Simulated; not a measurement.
# HN2 (charge +1): harmonic frequencies at the relaxed geometry from a Python script

At which frequencies does HN2 (charge +1) vibrate? A script is to give harmonic frequencies at the relaxed geometry; the system is HN2 (charge +1).

All numbers are computed with an electronic-structure code through its Python package. Level of theory: Hartree-Fock/cc-pVDZ.

### Step 1. Starting point

Bond lengths: N1–N2 1.087 Å, N2–H3 1.019 Å. Angles: N1–N2–H3 180.0°.

The script holds or builds the structure itself.

### Step 2. Script

Contents of hn2_freq.py:

```python
"""Vibrations and zero-point energy of HN2(+)."""

import argparse
import itertools

import dft
from ase.data import atomic_numbers, covalent_radii
import numpy as np

parser = argparse.ArgumentParser(description="Vibrations and zero-point energy of HN2(+).")
parser.add_argument("--basis", default="cc-pVDZ", help="Gaussian basis set")
parser.add_argument("--xc", default="hf", help="exchange-correlation functional")
parser.add_argument("--charge", type=int, required=True, help="electrons removed")
args = parser.parse_args()

GEOMETRY = """
N     1.05900    0.10600    0.00000
N    -0.02260   -0.00230    0.00000
H    -1.03640   -0.10370    0.00000
"""


def main() -> None:
    system = dft.Crystal.molecule()
    for line in GEOMETRY.strip().splitlines():
        symbol, *xyz = line.split()
        system = system.atom(symbol, [float(v) for v in xyz])

    base = (
        system.calculation()
        .basis(gaussian=args.basis)
        .functional(args.xc)
        .charge(args.charge)
    )
    symbols = [site.symbol for site in system.cartesian_sites]
    start = np.array([site.position_ang for site in system.cartesian_sites], dtype=float)
    r = base.relax(force_tolerance=0.003).run(threads=1).report
    end = np.array(r["positions_ang"])

    # pairs closer than 1.2 times the sum of covalent radii, before or after
    radius = [covalent_radii[atomic_numbers[s]] for s in symbols]
    span = lambda where, i, j: np.linalg.norm(where[i] - where[j])
    bonded = [(i, j) for i, j in itertools.combinations(range(len(symbols)), 2) if min(span(start, i, j), span(end, i, j)) < 1.2 * (radius[i] + radius[j])]
    print("pair        before    after (A)")
    for i, j in bonded:
        print(f"{symbols[i]}{i}-{symbols[j]}{j}".ljust(10), f"{span(start, i, j):8.4f} {span(end, i, j):8.4f}")
    for first, second in list(itertools.combinations(bonded, 2)):
        shared = set(first) & set(second)
        if shared and symbols[(j := shared.pop())] != "H":
            i, k = sorted((set(first) | set(second)) - {j})
            u, v = end[i] - end[j], end[k] - end[j]
            angle = np.degrees(np.arccos(np.clip(u @ v / np.linalg.norm(u) / np.linalg.norm(v), -1, 1)))
            print(f"final angle {symbols[i]}{i}-{symbols[j]}{j}-{symbols[k]}{k}: {angle:.2f} deg")

    # frequencies need a stationary point, so they are taken at the relaxed geometry
    minimum = dft.Crystal.molecule()
    for symbol, place in zip(symbols, end):
        minimum = minimum.atom(symbol, place.tolist())
    vibrating = (
        minimum.calculation()
        .basis(gaussian=args.basis)
        .functional(args.xc)
        .charge(args.charge)
        .phonons(temperatures=(298.15, 498.15, 100))
    )
    vib = vibrating.run(threads=1).report["vibrations"]
    sums = vib["harmonic_sums"]
    modes = [m["omega_inv_cm"] for m in sums["modes_at_gamma"] if m["rigid_motion"] == "no"]
    for number, w in enumerate(modes, start=1):
        print(f"mode {number:2d} {w:9.1f} 1/cm {w / 8065.544 * 1000:8.2f} meV")
    print("imaginary modes:", sum(w < 0 for w in modes), " zero-point energy:", round(sums["zero_point_energy_ev"], 4), "eV")
    print("T (K)   F_vib (eV)   S_vib (meV/K)   C_vib (meV/K)")
    for row in zip(sums["temperatures_k"], sums["vibrational_free_energy_ev"], vib["entropy_ev_per_k"], vib["heat_capacity_ev_per_k"]):
        print(f"{row[0]:6.1f} {row[1]:11.4f} {1000 * row[2]:13.4f} {1000 * row[3]:15.4f}")

    # all hydrogen replaced by deuterium
    heavier = vibrating.phonons(masses={"H": 2.014102}).run(threads=1).report["vibrations"]["harmonic_sums"]
    print("deuterated (1/cm):", " ".join(f"{m['omega_inv_cm']:.0f}" for m in heavier["modes_at_gamma"] if m["rigid_motion"] == "no"))
    print("zero-point energy falls by", round(sums["zero_point_energy_ev"] - heavier["zero_point_energy_ev"], 4), "eV")


if __name__ == "__main__":
    main()
```

### Step 3. The input behind the calls

The package turns the script's settings into the engine's input (first run):

```yaml
crystal:
  periodic: [false, false, false]
  atoms:
    - { symbol: "N", position_ang: [1.059, 0.106, 0.0] }
    - { symbol: "N", position_ang: [-0.0226, -0.0023, 0.0] }
    - { symbol: H, position_ang: [-1.0364, -0.1037, 0.0] }
basis:
  gaussian:
    orbitals: cc-pVDZ
hamiltonian:
  xc: hf
total_charge: 1.0
relax:
  f_tol: 0.003
```

### Step 4. Launch

Run with:

```bash
python hn2_freq.py --charge 1
```

The log of the run:

```text
pair        before    after (A)
N0-N1        1.0870   1.0703
N1-H2        1.0189   1.0304
final angle N0-N1-H2: 180.00 deg
mode  1     825.9 1/cm   102.40 meV
mode  2     825.9 1/cm   102.40 meV
mode  3    2668.5 1/cm   330.85 meV
mode  4    3584.9 1/cm   444.47 meV
imaginary modes: 0  zero-point energy: 0.4901 eV
T (K)   F_vib (eV)   S_vib (meV/K)   C_vib (meV/K)
 298.1      0.4891        0.0162          0.0529
 398.1      0.4865        0.0364          0.0867
 498.1      0.4817        0.0587          0.1121
deuterated (1/cm): 655 655 2265 3039
zero-point energy falls by 0.0801 eV
```

Run time: 6 s. Hardware: 1 thread of Arm Neoverse V1, shared host; peak memory 0.15 GiB.

### Step 5. Inputs of later runs

The engine's inputs for the other runs:

Run 2, against run 1:

```diff
@@ -4,3 +4,3 @@
-    - { symbol: "N", position_ang: [1.059, 0.106, 0.0] }
-    - { symbol: "N", position_ang: [-0.0226, -0.0023, 0.0] }
-    - { symbol: H, position_ang: [-1.0364, -0.1037, 0.0] }
+    - { symbol: "N", position_ang: [1.0517390378428677, 0.10525490163454915, -1.3410432946063263e-15] }
+    - { symbol: "N", position_ang: [-0.013221142092971252, -0.0013242721970957308, 2.410701633275123e-15] }
+    - { symbol: H, position_ang: [-1.0385178957498964, -0.1039306294374534, -1.0696583386687968e-15] }
@@ -13,2 +13,5 @@
-relax:
-  f_tol: 0.003
+phonons:
+  temperatures:
+    t_min: 298.15
+    t_max: 498.15
+    t_step: 100.0
```

Run 3, against run 1:

```diff
@@ -4,3 +4,3 @@
-    - { symbol: "N", position_ang: [1.059, 0.106, 0.0] }
-    - { symbol: "N", position_ang: [-0.0226, -0.0023, 0.0] }
-    - { symbol: H, position_ang: [-1.0364, -0.1037, 0.0] }
+    - { symbol: "N", position_ang: [1.0517390378428677, 0.10525490163454915, -1.3410432946063263e-15] }
+    - { symbol: "N", position_ang: [-0.013221142092971252, -0.0013242721970957308, 2.410701633275123e-15] }
+    - { symbol: H, position_ang: [-1.0385178957498964, -0.1039306294374534, -1.0696583386687968e-15] }
@@ -13,2 +13,7 @@
-relax:
-  f_tol: 0.003
+phonons:
+  temperatures:
+    t_min: 298.15
+    t_max: 498.15
+    t_step: 100.0
+  masses:
+    - { species: H, mass: 2.014102 }
```

### Step 6. What each run gave

The 3 runs, in the order started:

```tsv
run	kind of run	energy from run 2 (eV)	SCF cycles in all	CPU time (s)
1	relaxation	0.0000	46	0.97
2	phonons	0.0000	123	2.2
3	phonons	0.0000	123	2.2
```

### Step 7. How the relaxation of run 1 went

Relaxation path:

| step | E - E(step 1) (eV) | largest force component (eV/Å) |
| --- | --- | --- |
| 1 | 0.0000 | 3.7379 |
| 2 | -0.0251 | 1.4796 |
| 3 | -0.0305 | 0.0706 |
| 4 | -0.0305 | 0.0084 |
| 5 | -0.0305 | 0.0002 |

Step 1 is the start.

Before: Bond lengths: N1–N2 1.087 Å, N2–H3 1.019 Å. Angles: N1–N2–H3 180.0°.

After: Bond lengths: N1–N2 1.070 Å, N2–H3 1.030 Å. Angles: N1–N2–H3 180.0°.

### Step 8. Vibrations

Frequencies (cm⁻¹; negative: imaginary): 826, 826, 2668, 3585.

### Step 9. What came out

```
         quantity      value
    runs compared          3
highest frequency  3585 cm⁻¹
  imaginary modes          0
zero-point energy   0.490 eV
```

**Reading.** Run 1: After 4 moves the largest shift is 0.009 Å, of atom 2 (N). The start was already close to the minimum. All frequencies are real, so the geometry is a minimum. The values are harmonic; measured fundamentals also hold anharmonic shifts, mostly downward for stretches. The frequencies are harmonic and unscaled, in a modest basis.
